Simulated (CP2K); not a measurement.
# HF/DZVP-MOLOPT-PBE0-GTH (core potential, admm type typed, ngrids 4) run of C2H4ClF (1-chloro-2-fluoroethane)

Aim: the energy change on altering one bond length of C2H4ClF (1-chloro-2-fluoroethane) at HF/DZVP-MOLOPT-PBE0-GTH (core potential, admm type typed, ngrids 4), from 2 runs. The job is set up through an ASE script.

Program for the calculation: CP2K 2026.2.

1 further run of the same task is left out (set aside as unsound or not needed). Runs told in other sessions of the task aren't counted.

## 1. The structure to begin with

C2H4ClF: 8 atoms, total charge 0, spin state singlet. SMILES: `FCCCl`. The coordinates come from a PBE0-D4/def2-TZVP relaxation. This is one conformer, not always the lowest.

Bond lengths: F1–C2 1.375 Å, C2–C3 1.501 Å, C3–Cl4 1.778 Å, C2–H5 1.093 Å, C2–H6 1.096 Å, C3–H7 1.090 Å, C3–H8 1.091 Å. Some angles: F1–C2–C3 110.9°, C2–C3–Cl4 112.2°, F1–C2–H5 108.3°, F1–C2–H6 108.0°, C3–C2–H5 111.2°, C3–C2–H6 109.0°, C2–C3–H7 110.7°, C2–C3–H8 109.7°, Cl4–C3–H7 107.4°, Cl4–C3–H8 107.5°.

## 2. Energy and gradient at HF/DZVP-MOLOPT-PBE0-GTH (core potential, admm type typed, ngrids 4)

cp2k_ase.py reads:

```python
import numpy as np
from ase import Atoms
from ase.calculators.cp2k import CP2K

atoms = Atoms(['F', 'C', 'C', 'Cl', 'H', 'H', 'H', 'H'],
              positions=[(-1.336980, 0.498150, 1.030500),
                         (-0.143560, 0.671020, 0.368890),
                         (0.300450, -0.609920, -0.275720),
                         (-0.759330, -1.087620, -1.620890),
                         (-0.273910, 1.462220, -0.374180),
                         (0.609620, 0.981160, 1.102570),
                         (0.296790, -1.425630, 0.446820),
                         (1.306920, -0.489380, -0.677980)])
atoms.set_cell([9.9, 9.9, 9.9])
atoms.center()
template = """
&FORCE_EVAL
 METHOD Quickstep
 &DFT
  BASIS_SET_FILE_NAME BASIS_MOLOPT_UZH
  BASIS_SET_FILE_NAME BASIS_ADMM
  POTENTIAL_FILE_NAME POTENTIAL_UZH
  &QS
   METHOD GPW
   EPS_DEFAULT 1.0E-10
  &END QS
  # real-space grids
  &MGRID
   CUTOFF 500
   REL_CUTOFF 50
   NGRIDS 4
  &END MGRID
  &POISSON
   PERIODIC NONE
   POISSON_SOLVER WAVELET
  &END POISSON
  # SCF settings
  &SCF
   SCF_GUESS ATOMIC
   EPS_SCF 5.0E-07
   MAX_SCF 40
   &OT
    MINIMIZER CG
    PRECONDITIONER FULL_ALL
   &END OT
   &OUTER_SCF
    EPS_SCF 5.0E-07
    MAX_SCF 10
   &END OUTER_SCF
  &END SCF
  # functional
  &XC
   &XC_FUNCTIONAL NONE
   &END XC_FUNCTIONAL
   # exact exchange
   &HF
    FRACTION 1
    &SCREENING
     EPS_SCHWARZ 1.0E-09
    &END SCREENING
    &MEMORY
     MAX_MEMORY 1050
    &END MEMORY
   &END HF
  &END XC
  &AUXILIARY_DENSITY_MATRIX_METHOD
   METHOD BASIS_PROJECTION
   ADMM_PURIFICATION_METHOD NONE
   EXCH_CORRECTION_FUNC NONE
  &END AUXILIARY_DENSITY_MATRIX_METHOD
  &PRINT
   &MOMENTS
    PERIODIC F
    REFERENCE COM
    MAX_MOMENT 1
   &END MOMENTS
   &MO_CUBES
    NLUMO 1
    NHOMO -1
    WRITE_CUBE F
   &END MO_CUBES
   &HIRSHFELD OFF
   &END HIRSHFELD
  &END PRINT
 &END DFT
 &SUBSYS
  &KIND F
   BASIS_SET ORB DZVP-MOLOPT-PBE0-GTH-q7
   BASIS_SET AUX_FIT pFIT3
   POTENTIAL GTH-PBE0-q7
  &END KIND
  &KIND C
   BASIS_SET ORB DZVP-MOLOPT-PBE0-GTH-q4
   BASIS_SET AUX_FIT pFIT3
   POTENTIAL GTH-PBE0-q4
  &END KIND
  &KIND Cl
   BASIS_SET ORB DZVP-MOLOPT-PBE0-GTH-q7
   BASIS_SET AUX_FIT pFIT3
   POTENTIAL GTH-PBE0-q7
  &END KIND
  &KIND H
   BASIS_SET ORB DZVP-MOLOPT-PBE0-GTH-q1
   BASIS_SET AUX_FIT pFIT3
   POTENTIAL GTH-PBE0-q1
  &END KIND
 &END SUBSYS
&END FORCE_EVAL
"""
calculator = CP2K(command="cp2k.psmp -s", label="mol", inp=template, basis_set=None, basis_set_file=None, potential_file=None, pseudo_potential=None, xc=None, cutoff=None, max_scf=None, charge=None, uks=False,
            force_eval_method=None, print_level="LOW", poisson_solver=None, stress_tensor=False)
atoms.calc = calculator
e = atoms.get_potential_energy()
f = atoms.get_forces()
print(f"energy = {e:.6f} eV")
print("forces (eV/angstrom):")
for s, v in zip(atoms.get_chemical_symbols(), f):
    print(f"{s:2s} {v[0]:10.5f} {v[1]:10.5f} {v[2]:10.5f}")
```

Command:

```console
$ OMP_NUM_THREADS=1 python cp2k_ase.py
```

Log:

```text
energy = -1415.558021 eV
forces (eV/angstrom):
F     0.27336    0.03942   -0.12239
C     0.26975    0.37110   -0.14145
C     0.29048   -0.15467    0.39098
Cl   -0.05473   -0.04422   -0.11055
H    -0.04300   -0.29648    0.37166
H    -0.39392   -0.13075   -0.21843
H     0.00824    0.25334   -0.27753
H    -0.34979   -0.03743    0.10895
```

mol.out, cut to the lines that bear on the results:

```text
CP2K| version string:                                       CP2K version 2026.2
[...]
 GLOBAL| Method name                                                        CP2K
[...]
 GLOBAL| Run type                                                   ENERGY_FORCE
[...]
                             - Atoms:                                          8
[...]
                             - Spherical basis functions:                     72
[...]
  *** SCF run converged in    26 steps ***
[...]
  Dipole moment [Debye]
[... 5 lines left out ...]
      -0.72453328     -0.72138482     -0.68249957     -0.61851812
[...]
 HOMO - LUMO gap [eV] :   17.301643
 ENERGY| Total FORCE_EVAL ( QS ) energy [hartree]            -52.020802339355605
[...]
```

Wall time 82 s (1 thread of Arm Neoverse V1, shared host); peak memory 0.98 GiB.

## 3. The distorted shape at the same level

calc.py reads:

```python
import numpy as np
from ase import Atoms
from ase.calculators.cp2k import CP2K

atoms = Atoms(['F', 'C', 'C', 'Cl', 'H', 'H', 'H', 'H'],
              positions=[(-1.492395, 0.946511, 1.256129),
                         (-0.298975, 1.119381, 0.594519),
                         (0.300450, -0.609920, -0.275720),
                         (-0.759330, -1.087620, -1.620890),
                         (-0.429325, 1.910581, -0.148551),
                         (0.454205, 1.429521, 1.328199),
                         (0.296790, -1.425630, 0.446820),
                         (1.306920, -0.489380, -0.677980)])
atoms.set_cell([10.3, 10.3, 10.3])
atoms.center()
template = """
&FORCE_EVAL
  METHOD QS
  &DFT
    BASIS_SET_FILE_NAME BASIS_MOLOPT_UZH
    BASIS_SET_FILE_NAME BASIS_ADMM
    POTENTIAL_FILE_NAME POTENTIAL_UZH
    # Quickstep
    &QS
      METHOD GPW
      EPS_DEFAULT 1.0E-10
    &END QS
    &MGRID
      CUTOFF 500
      REL_CUTOFF 50
      NGRIDS 4
    &END MGRID
    &POISSON
      PERIODIC NONE
      POISSON_SOLVER WAVELET
    &END POISSON
    &SCF
      SCF_GUESS ATOMIC
      EPS_SCF 5.0E-07
      MAX_SCF 40
      &OT
        MINIMIZER CG
        PRECONDITIONER FULL_ALL
      &END OT
      &OUTER_SCF
        EPS_SCF 5.0E-07
        MAX_SCF 10
      &END OUTER_SCF
    &END SCF
    # functional
    &XC
      &XC_FUNCTIONAL NONE
      &END XC_FUNCTIONAL
      &HF
        FRACTION 1
        &SCREENING
          EPS_SCHWARZ 1.0E-09
        &END SCREENING
        &MEMORY
          MAX_MEMORY 1050
        &END MEMORY
      &END HF
    &END XC
    &AUXILIARY_DENSITY_MATRIX_METHOD
      METHOD BASIS_PROJECTION
      ADMM_PURIFICATION_METHOD NONE
      EXCH_CORRECTION_FUNC NONE
    &END AUXILIARY_DENSITY_MATRIX_METHOD
    # extra output
    &PRINT
      &MOMENTS
        PERIODIC F
        REFERENCE COM
        MAX_MOMENT 1
      &END MOMENTS
      &MO_CUBES
        NLUMO 1
        NHOMO -1
        WRITE_CUBE F
      &END MO_CUBES
      &HIRSHFELD OFF
      &END HIRSHFELD
    &END PRINT
  &END DFT
  &SUBSYS
    &KIND F
      BASIS_SET ORB DZVP-MOLOPT-PBE0-GTH-q7
      BASIS_SET AUX_FIT pFIT3
      POTENTIAL GTH-PBE0-q7
    &END KIND
    &KIND C
      BASIS_SET ORB DZVP-MOLOPT-PBE0-GTH-q4
      BASIS_SET AUX_FIT pFIT3
      POTENTIAL GTH-PBE0-q4
    &END KIND
    &KIND Cl
      BASIS_SET ORB DZVP-MOLOPT-PBE0-GTH-q7
      BASIS_SET AUX_FIT pFIT3
      POTENTIAL GTH-PBE0-q7
    &END KIND
    &KIND H
      BASIS_SET ORB DZVP-MOLOPT-PBE0-GTH-q1
      BASIS_SET AUX_FIT pFIT3
      POTENTIAL GTH-PBE0-q1
    &END KIND
  &END SUBSYS
&END FORCE_EVAL
"""
calc = CP2K(command="cp2k.psmp -s", label="job", inp=template, basis_set=None, basis_set_file=None, potential_file=None, pseudo_potential=None, xc=None, cutoff=None, max_scf=None, charge=None, uks=False,
            force_eval_method=None, print_level="LOW", poisson_solver=None, stress_tensor=False)
atoms.calc = calc
print("E / eV:", round(atoms.get_potential_energy(), 6))
forces = atoms.get_forces()
print(np.array2string(forces, precision=5, suppress_small=True))
print("largest force / (eV/A): %.4f" % np.linalg.norm(forces, axis=1).max())
```

Command:

```console
$ OMP_NUM_THREADS=1 python calc.py
```

Log:

```text
E / eV: -1413.452161
[[ 0.96423 -0.26945 -0.69317]
 [ 0.88273 -2.69207 -1.05848]
 [-0.96591  3.047    1.5825 ]
 [ 0.07587  0.34894  0.35181]
 [ 0.01444 -0.84506 -0.06835]
 [-0.25876 -0.64782 -0.39645]
 [-0.24088  0.66141  0.03005]
 [-0.4713   0.39623  0.25138]]
largest force / (eV/A): 3.5667
```

job.out, cut to the lines that bear on the results:

```text
CP2K| version string:                                       CP2K version 2026.2
[...]
 GLOBAL| Method name                                                        CP2K
[...]
 GLOBAL| Run type                                                   ENERGY_FORCE
[...]
                             - Atoms:                                          8
[...]
                             - Spherical basis functions:                     72
[...]
  *** SCF run converged in    21 steps ***
[...]
  Dipole moment [Debye]
[... 5 lines left out ...]
      -0.71994229     -0.70454939     -0.67182925     -0.62651982
[...]
 HOMO - LUMO gap [eV] :   15.022792
 ENERGY| Total FORCE_EVAL ( QS ) energy [hartree]            -51.943413422043413
[...]
```

Wall time 75 s (1 thread of Arm Neoverse V1, shared host); peak memory 1.1 GiB.

## 4. Outcome

Level: HF/DZVP-MOLOPT-PBE0-GTH (core potential, admm type typed, ngrids 4).

| quantity | value |
| --- | --- |
| first shape: total energy | -52.02080 Eh |
| first shape: dipole moment | 3.13 D |
| first shape: HOMO energy | -12.05 eV |
| first shape: LUMO energy | 5.25 eV |
| first shape: HOMO–LUMO gap | 17.30 eV |
| distorted shape: total energy | -51.94341 Eh |
| distorted shape: dipole moment | 2.97 D |
| distorted shape: HOMO energy | -10.94 eV |
| distorted shape: LUMO energy | 4.08 eV |
| distorted shape: HOMO–LUMO gap | 15.02 eV |
| energy change with the C2–C3 bond stretched from 1.501 to 2.027 Å | 2.106 eV |

In words: With the C2–C3 bond stretched from 1.501 to 2.027 Å the energy rises by 2.11 eV (203 kJ/mol). The first shape isn't relaxed at this level, so the change isn't measured from a minimum.
